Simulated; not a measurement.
# Rock-salt NbC

All values below come from PBE (PAW).

Run with plane-wave cutoff 500 eV, 14×14×1 k mesh (along the axes of the cell as run), Fermi–Dirac smearing 0.05 eV, scalar-relativistic PAW data made under PBE.

Cell: relaxed at this level.

| Item | Value |
|---|---|
| surface energy of the (100) face | 1.38 J/m² |
| work function of the (100) face | 3.67 eV |

The slab of 12 atoms is relaxed and unreconstructed.

Computed values are for the static lattice.

It cost around 10 core-minutes (rough) of CPU time.

The program is a code for electronic structure.
